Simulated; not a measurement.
# Nudged elastic band run: BFH5N

Input file:

```yaml
crystal:
  periodic: [false, false, false]
  atoms:
    - { symbol: B, position_ang: [0.024434, -0.113227, 0.154605] }
    - { symbol: F, position_ang: [0.218279, 0.67795, 1.285615] }
    - { symbol: H, position_ang: [0.95136, -0.125522, -0.63019] }
    - { symbol: H, position_ang: [-1.083314, -0.042625, -0.339087] }
    - { symbol: "N", position_ang: [0.049359, -1.685514, 0.796231] }
    - { symbol: H, position_ang: [-0.129402, -2.391768, 0.081807] }
    - { symbol: H, position_ang: [0.954673, -1.883077, 1.225364] }
    - { symbol: H, position_ang: [-0.661787, -1.775717, 1.523656] }
basis:
  gaussian: { orbitals: "6-31G*" }
hamiltonian:
  xc: b3lyp
neb:
  order_check: false
  images: 7
  f_tol: 0.03
  max_iterations: 60
  final_atoms:
    - { symbol: B, position_ang: [0.10146763, -0.57189135, -0.36861971] }
    - { symbol: F, position_ang: [-0.41269822, 0.25592885, 2.35474321] }
    - { symbol: H, position_ang: [1.08672754, 0.07783944, -0.53773333] }
    - { symbol: H, position_ang: [-0.96270159, -0.26870689, -0.81242124] }
    - { symbol: "N", position_ang: [0.19899575, -1.75069773, 0.3961074] }
    - { symbol: H, position_ang: [-0.56490766, -2.41091071, 0.48037841] }
    - { symbol: H, position_ang: [1.08777974, -2.1310742, 0.69934531] }
    - { symbol: H, position_ang: [-0.21106118, -0.53998741, 1.88620094] }
  initial_path:
    images:
      - { positions_ang: [[0.024434, -0.113227, 0.154605], [0.218279, 0.67795, 1.285615], [0.95136, -0.125522, -0.63019], [-1.083314, -0.042625, -0.339087], [0.049359, -1.685514, 0.796231], [-0.129402, -2.391768, 0.081807], [0.954673, -1.883077, 1.225364], [-0.661787, -1.775717, 1.523656]] }
      - { positions_ang: [[0.00551484, -0.08908632, 0.11033573], [0.16040381, 0.51552574, 1.37583393], [0.95464047, -0.0913391, -0.63307534], [-1.08600045, -0.051105, -0.40243368], [0.06577048, -1.70147513, 0.74818214], [-0.19254847, -2.42950204, 0.08810028], [0.892847, -1.89952096, 1.28408467], [-0.47702568, -1.59299718, 1.52697328]] }
      - { positions_ang: [[-0.01340431, -0.06494564, 0.06606646], [0.10252861, 0.35310147, 1.46605286], [0.95792093, -0.05715621, -0.63596069], [-1.08868691, -0.05958501, -0.46578036], [0.08218196, -1.71743626, 0.70013327], [-0.25569493, -2.46723608, 0.09439355], [0.83102101, -1.91596492, 1.34280534], [-0.29226435, -1.41027736, 1.53029057]] }
      - { positions_ang: [[-0.03232347, -0.04080496, 0.02179718], [0.04465342, 0.19067721, 1.55627179], [0.9612014, -0.02297331, -0.63884603], [-1.09137336, -0.06806501, -0.52912704], [0.09859343, -1.73339739, 0.65208441], [-0.3188414, -2.50497012, 0.10068683], [0.76919501, -1.93240888, 1.40152601], [-0.10750303, -1.22755754, 1.53360785]] }
      - { positions_ang: [[-0.05124263, -0.01666428, -0.02247209], [-0.01322178, 0.02825294, 1.64649072], [0.96448186, 0.01120958, -0.64173138], [-1.09405981, -0.07654502, -0.59247372], [0.11500491, -1.74935852, 0.60403554], [-0.38198787, -2.54270417, 0.10698011], [0.70736902, -1.94885284, 1.46024668], [0.07725829, -1.04483771, 1.53692514]] }
      - { positions_ang: [[-0.01306506, -0.15547104, -0.10900899], [-0.11309089, 0.08517192, 1.82355384], [0.99504328, 0.02786705, -0.61573186], [-1.06122026, -0.12458548, -0.6474606], [0.13600262, -1.74969332, 0.55205351], [-0.42771782, -2.5097558, 0.20032968], [0.8024717, -1.99440818, 1.27002134], [0.00517842, -0.91862514, 1.62424409]] }
      - { positions_ang: [[0.0251125, -0.29427781, -0.1955459], [-0.21296, 0.1420909, 2.00061697], [1.0256047, 0.04452451, -0.58973235], [-1.0283807, -0.17262595, -0.70244748], [0.15700033, -1.75002812, 0.50007147], [-0.47344777, -2.47680744, 0.29367926], [0.89757438, -2.03996352, 1.07979599], [-0.06690144, -0.79241256, 1.71156304]] }
      - { positions_ang: [[0.06329007, -0.43308458, -0.2820828], [-0.31282911, 0.19900987, 2.17768009], [1.05616612, 0.06118197, -0.56373284], [-0.99554115, -0.22066642, -0.75743436], [0.17799804, -1.75036293, 0.44808944], [-0.51917772, -2.44385908, 0.38702884], [0.99267706, -2.08551886, 0.88957065], [-0.13898131, -0.66619998, 1.79888199]] }
      - { positions_ang: [[0.10146763, -0.57189135, -0.36861971], [-0.41269822, 0.25592885, 2.35474321], [1.08672754, 0.07783944, -0.53773333], [-0.96270159, -0.26870689, -0.81242124], [0.19899575, -1.75069773, 0.3961074], [-0.56490766, -2.41091071, 0.48037841], [1.08777974, -2.1310742, 0.69934531], [-0.21106118, -0.53998741, 1.88620094]] }
```

Run as:

```bash
$ dft run input.yaml --threads 1 --pin off --max-ram 2048MiB --backend cpu --events-out ev --progress --plain --runs-dir out
```

Output, in part (warnings, iteration lines, the closing report on the highest movable image, with atoms numbered from 0):

```
NEB end point (image 0): max|allowed force component| = 1.133e-2 eV/Å (the criterion of neb.relax_end_points is 1.000e-2)
NEB end point (image 8): max|allowed force component| = 1.405e-2 eV/Å (the criterion of neb.relax_end_points is 1.000e-2)
NEB iter   1: max|band force component| = 5.715e0 eV/Å  barrier→ = 4.8457 eV  barrier← = 3.7557 eV  Δτ_max = 0.1956 Å  (196 SCF iters)
NEB iter   2: max|band force component| = 3.448e0 eV/Å  barrier→ = 2.9775 eV  barrier← = 1.8874 eV  Δτ_max = 0.2000 Å  (192 SCF iters)
NEB iter   3: max|band force component| = 3.031e0 eV/Å  barrier→ = 1.6747 eV  barrier← = 0.5846 eV  Δτ_max = 0.1977 Å  (179 SCF iters)
NEB iter   4: max|band force component| = 1.642e0 eV/Å  barrier→ = 1.4846 eV  barrier← = 0.3945 eV  Δτ_max = 0.1945 Å  (165 SCF iters)
NEB iter   5: max|band force component| = 7.778e-1 eV/Å  barrier→ = 1.3724 eV  barrier← = 0.2823 eV  Δτ_max = 0.1342 Å  (166 SCF iters)
NEB iter   6: max|band force component| = 6.347e-1 eV/Å  barrier→ = 1.3602 eV  barrier← = 0.2701 eV  CI = image 5  Δτ_max = 0.0940 Å  (159 SCF iters)
NEB iter   7: max|band force component| = 3.858e-1 eV/Å  barrier→ = 1.4405 eV  barrier← = 0.3504 eV  CI = image 5  Δτ_max = 0.0426 Å  (161 SCF iters)
NEB iter   8: max|band force component| = 4.084e-1 eV/Å  barrier→ = 1.4325 eV  barrier← = 0.3424 eV  CI = image 5  Δτ_max = 0.0214 Å  (160 SCF iters)
NEB iter   9: max|band force component| = 7.732e-2 eV/Å  barrier→ = 1.4312 eV  barrier← = 0.3411 eV  CI = image 5  Δτ_max = 0.0068 Å  (153 SCF iters)
NEB iter  10: max|band force component| = 2.061e-2 eV/Å  barrier→ = 1.4309 eV  barrier← = 0.3408 eV  CI = image 5  Δτ_max = 0.0000 Å  (296 SCF iters)
Total energy: -4964.92559206 eV, -182.4576501608 hartree
Atom 0 at     0.044073    -0.396623    -0.027341 Å, force    -0.003138     0.014461     0.012713 eV/Å
Atom 1 at    -0.311089     0.274058     1.619936 Å, force     0.007457    -0.018531    -0.009835 eV/Å
Atom 2 at     1.078252     0.118441    -0.324798 Å, force    -0.001382    -0.001394    -0.000662 eV/Å
Atom 3 at    -0.957822    -0.185842    -0.639440 Å, force    -0.001831    -0.007192    -0.001050 eV/Å
Atom 4 at     0.144230    -1.746708     0.647772 Å, force     0.013631    -0.009479    -0.007606 eV/Å
Atom 5 at    -0.572894    -2.435815     0.446637 Å, force    -0.000519     0.004902    -0.002618 eV/Å
Atom 6 at     1.058040    -2.185148     0.695744 Å, force    -0.003781    -0.006183    -0.000535 eV/Å
Atom 7 at    -0.159188    -0.781864     1.679492 Å, force    -0.010438     0.023416     0.009593 eV/Å
Dipole moment:     0.090080    -0.657459     0.063140 e Å
```

The run converged. A vibrational analysis at the climbing image gives one clearly imaginary mode, 590i cm⁻¹: a first-order saddle point. The orbitals stay closed-shell, which can raise the energy where a bond breaks towards radicals; this wasn't checked here.

Final band (atoms are numbered from 1 in the order of the input):

```csv
image,path coordinate (Å),energy (eV),B1–F2 (Å),N5–H8 (Å),F2–H8 (Å)
0,0.00,0.00,1.39,1.02,2.62
1,0.45,0.02,1.39,1.02,2.46
2,0.91,0.05,1.39,1.02,2.34
3,1.36,0.10,1.41,1.02,2.07
4,1.81,0.65,1.53,1.09,1.50
5,2.27,1.43,1.81,1.44,1.07
6,2.62,1.25,2.19,1.72,0.97
7,2.97,1.11,2.58,1.92,0.95
8,3.32,1.09,2.89,1.96,0.95
```

Time of the run: 110 s on 1 thread of Arm Neoverse V1, with other jobs on the host, peak memory 0.11 GiB.
